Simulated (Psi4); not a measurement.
# AlH3O (AlH2(OH)) at PBE/6-311++G(3df,3pd) (sweep point 9)

Aim: the vertical ionisation energy of AlH3O (AlH2(OH)) at PBE/6-311++G(3df,3pd) (sweep point 9), from 2 runs. 

The results are computed with Psi4 1.11.

### Step 1. Starting point

AlH3O: 5 atoms, total charge 0, spin state singlet. SMILES: `[H][Al]([H])[OH]`. The shape comes from GFN2-xTB, which is rough for such elements, and wasn't checked as a minimum.

Bond lengths: Al1–O4 1.636 Å, Al1–H2 1.532 Å, Al1–H3 1.531 Å, O4–H5 0.949 Å. Angles: Al1–O4–H5 179.6°, H2–Al1–O4 120.0°, H3–Al1–O4 120.0°, H2–Al1–H3 120.0°.

### Step 2. A single-point energy at PBE/6-311++G(3df,3pd) (sweep point 9)

calc.inp

```
memory 1600 mb

molecule {
  Al     0.271770     0.451120    -0.109270
  H      1.798980     0.417230    -0.221380
  H     -0.481020     1.769010    -0.311810
  O     -0.555450    -0.920030     0.226660
  H     -1.034280    -1.717330     0.415800
  symmetry c1
}

set basis 6-311++G(3df,3pd)
set puream true
set scf_type pk
set dft_radial_points 99
set dft_spherical_points 590

e_tot = energy('pbe')
print_variables()
```

On the command line:

```
$ psi4 -i calc.inp -o calc.out -n 1
```

calc.out:

```text
[...]
  Running in c1 symmetry.
[...]
  Nuclear repulsion =   53.319648554988760
[...]
  Multiplicity = 1
[...]
  Nalpha       = 12
  Nbeta        = 12
[...]
    Number of basis functions: 140
[...]
   @RKS iter   1:  -318.95315143291089   -2.00504e-01   6.95225e-03 DIIS/ADIIS
[...]
   @RKS iter   8:  -319.29679534646658   -1.16626e-07   7.51197e-07 DIIS
[...]
    Orbital Energies [Eh]
    ---------------------
    Doubly Occupied:
       1A    -55.350857     2A    -18.734153     3A     -3.915805
       4A     -2.523630     5A     -2.516532     6A     -2.513689
       7A     -0.893130     8A     -0.492246     9A     -0.332772
      10A     -0.296686    11A     -0.291453    12A     -0.244883
[...]
  @RKS Final Energy:  -319.29679534646658
   => Energetics <=
    Nuclear Repulsion Energy =             53.3196485549887598
    One-Electron Energy =                -548.9749624716203016
    Two-Electron Energy =                 204.5569061253065115
    DFT Exchange-Correlation Energy =     -28.1983875551415437
    Empirical Dispersion Energy =           0.0000000000000000
    VV10 Nonlocal Energy =                  0.0000000000000000
    Total Energy =                       -319.2967953464665811
[...]
 Multipole Moments:
 ------------------------------------------------------------------------------------
     Multipole            Electronic (a.u.)      Nuclear  (a.u.)        Total (a.u.)
 ------------------------------------------------------------------------------------
 L = 1.  Multiply by 2.5417464519 to convert [e a0] to [Debye]
 Dipole X            :         -0.3087905            0.0632259           -0.2455646
 Dipole Y            :         -0.5113193            0.1018853           -0.4094340
 Dipole Z            :          0.1270488           -0.0305793            0.0964695
 Magnitude           :                                                    0.4870775
[...]
```

Run time: 23 s. Hardware: 1 thread of AMD EPYC 7R43 (Zen 3), shared host; peak memory 1.1 GiB.

### Step 3. The doublet cation, same level

job.dat

```
memory 1.6 GB

molecule {
  1 2
  Al     0.271770     0.451120    -0.109270
  H      1.798980     0.417230    -0.221380
  H     -0.481020     1.769010    -0.311810
  O     -0.555450    -0.920030     0.226660
  H     -1.034280    -1.717330     0.415800
  symmetry c1
}

set {
  basis                6-311++G(3df,3pd)
  reference            uks
  puream               true
  scf_type             pk
  dft_radial_points    99
  dft_spherical_points 590
  maxiter              150
}

result, w = energy('pbe', return_wfn=True)
print_variables()
```

On the command line:

```
$ psi4 -n 1 job.dat job.out
```

job.out:

```text
[...]
  Running in c1 symmetry.
[...]
  Nuclear repulsion =   53.319648554988760
[...]
  Multiplicity = 2
[...]
  Nalpha       = 12
  Nbeta        = 11
[...]
    Number of basis functions: 140
[...]
   @UKS iter   1:  -318.60825304992289    1.44394e-01   6.70260e-03 ADIIS/DIIS
[...]
   @UKS iter  11:  -318.92464457841936   -4.56237e-08   1.35908e-07 DIIS
[...]
   @S^2 Observed:                7.564067008E-01
[...]
    Orbital Energies [Eh]
    ---------------------
    Alpha Occupied:
       1A    -55.641834     2A    -19.022598     3A     -4.205640
       4A     -2.811899     5A     -2.806069     6A     -2.805718
       7A     -1.170045     8A     -0.759702     9A     -0.629447
      10A     -0.588377    11A     -0.554424    12A     -0.547938
    Alpha Virtual:
      13A     -0.289267    14A     -0.244010    15A     -0.205026
      16A     -0.150571    17A     -0.137587    18A     -0.130974
      19A     -0.119040    20A     -0.107610    21A     -0.088071
      22A     -0.065382    23A     -0.049684    24A     -0.045268
      25A     -0.034419    26A     -0.009990    27A      0.002738
[...]
  @UKS Final Energy:  -318.92464457841936
   => Energetics <=
    Nuclear Repulsion Energy =             53.3196485549887598
    One-Electron Energy =                -542.2292622455975106
    Two-Electron Energy =                 197.8738056853022442
    DFT Exchange-Correlation Energy =     -27.8888365731128438
    Empirical Dispersion Energy =           0.0000000000000000
    VV10 Nonlocal Energy =                  0.0000000000000000
    Total Energy =                       -318.9246445784193611
[...]
 Multipole Moments:
 ------------------------------------------------------------------------------------
     Multipole            Electronic (a.u.)      Nuclear  (a.u.)        Total (a.u.)
 ------------------------------------------------------------------------------------
 L = 1.  Multiply by 2.5417464519 to convert [e a0] to [Debye]
 Dipole X            :          0.1690292            0.0632259            0.2322551
 Dipole Y            :          0.2793107            0.1018853            0.3811960
 Dipole Z            :         -0.0670107           -0.0305793           -0.0975900
 Magnitude           :                                                    0.4569208
[...]
```

It took 2.1 min on 1 thread of AMD EPYC 7R43 (Zen 3), shared host; peak memory 1 GiB.

### Step 4. Outcome

Level: PBE/6-311++G(3df,3pd) (sweep point 9).

| quantity | value |
| --- | --- |
| singlet AlH3O: total energy | -319.29680 Eh |
| singlet AlH3O: dipole moment | 1.24 D |
| singlet AlH3O: HOMO energy | -6.66 eV |
| singlet AlH3O: LUMO energy | -1.58 eV |
| singlet AlH3O: HOMO–LUMO gap | 5.08 eV |
| doublet cation: total energy | -318.92464 Eh |
| doublet cation: HOMO energy (highest over α and β) | -14.90 eV |
| doublet cation: LUMO energy (lowest over α and β) | -13.63 eV |
| doublet cation: ⟨S²⟩ | 0.756 |
| vertical ionisation energy (to the doublet cation) | 10.127 eV |

Removing an electron at fixed nuclei costs 10.13 eV (234 kcal/mol). The negative HOMO energy of the first species, 6.66 eV, lies 3.46 eV below that difference.
